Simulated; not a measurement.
Relaxation of C3H4F2 (9 atoms, charge 0, multiplicity 1), to a largest force component of 0.02 eV/Å in at most 50 steps.

These are results of RHF/def2-SVP, not measurements.

```xyz
9
Properties=species:S:1:pos:R:3
C -0.066 -0.949 -0.692
C 0.494 0.188 0.101
F 1.811 0.326 0.058
C -0.120 1.060 0.847
F -1.533 0.998 0.933
H -1.205 -0.912 -0.614
H 0.303 -1.869 -0.370
H 0.176 -0.756 -1.767
H 0.226 1.867 1.486
```

Question: Where does it end, and by what steps?

Answer: The run converged. After 6 steps the energy has fallen by 0.359 eV; H9 moved furthest, 0.08 Å.

```json
{"step": "0", "energy less start (eV)": "0.0000", "largest force component (eV/Å)": "4.349", "accepted": "yes"}
{"step": "1", "energy less start (eV)": "-0.2801", "largest force component (eV/Å)": "2.427", "accepted": "yes"}
{"step": "2", "energy less start (eV)": "-0.3439", "largest force component (eV/Å)": "0.597", "accepted": "yes"}
{"step": "3", "energy less start (eV)": "-0.3544", "largest force component (eV/Å)": "0.159", "accepted": "yes"}
{"step": "4", "energy less start (eV)": "-0.3574", "largest force component (eV/Å)": "0.151", "accepted": "yes"}
{"step": "5", "energy less start (eV)": "-0.3586", "largest force component (eV/Å)": "0.021", "accepted": "yes"}
{"step": "6", "energy less start (eV)": "-0.3587", "largest force component (eV/Å)": "0.017", "accepted": "yes"}
```

```xyz
9
Properties=species:S:1:pos:R:3
C -0.087 -0.908 -0.709
C 0.462 0.201 0.116
F 1.785 0.306 0.070
C -0.191 1.062 0.864
F -1.511 1.021 0.963
H -1.171 -0.944 -0.630
H 0.328 -1.860 -0.376
H 0.192 -0.767 -1.754
H 0.281 1.844 1.439
```

Run time: 10 s on 1 thread of Intel(R) Xeon(R) Platinum 8488C (Sapphire Rapids), with other jobs on the host, peak memory 0.2 GiB.
